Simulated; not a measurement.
`CC(F)CCl` + `C#CO` → `C#COC(C)F` + `CCl`  (substitution at a C–C bond)

Computed with an electronic-structure code on PBE0-D4/def2-TZVP structures; ΔE is electronic, products minus reactants. CBS: MP2 limit from def2 TZ/QZ plus the TZ coupled-cluster correction, frozen cores. This one scheme is used for every species. DFT in def2-TZVPP. B3LYP here is the variant with VWN-RPA as its local correlation; programs differ in this. Each species was taken in one conformer, which may not be the lowest.

Q: Is it downhill or uphill in electronic energy at CCSD(T)/CBS, and by how much? (An estimate is asked.)

A: Computed: Uphill: ΔE = +5.5 kcal/mol.

Q: What do these levels give: PBE-D4, PBE0-D4, B3LYP-D4, ωB97X-V, ωB97M-V, B2PLYP, r2SCAN, PBE0, MP2/def2-TZVPP, CCSD(T)/def2-TZVPP, HF/def2-QZVPP, MP2/CBS(def2)? (Best estimate.)

A: the program gave: PBE-D4 4.3, PBE0-D4 4.7, B3LYP-D4 3.8, ωB97X-V 4.2, ωB97M-V 4.7, B2PLYP 3.9, r2SCAN 3.6, PBE0 4.4, MP2/def2-TZVPP 5.3, CCSD(T)/def2-TZVPP 4.7, HF/def2-QZVPP 2.2, MP2/CBS(def2) 6.1 kcal/mol.

Largest T1 diagnostic among the species: 0.013.

In def2-TZVPP, CCSD(T) changes the Hartree–Fock value by +2.4 kcal/mol (the triples alone add −0.0 kcal/mol) and MP2 changes it by +3.0 kcal/mol.

Wall times of runs on species here (5 to 11 atoms): PBE0-D4/def2-TZVPP single point (4 runs), 0.45 to 2.9 s each; CCSD(T)/def2-TZVPP single point (4 runs), 2.7 s to 2.8 min each. They ran on 2 to 4 threads of Arm Neoverse V2 (where recorded). Some hosts were shared, so the times are rough. The program was a development build.
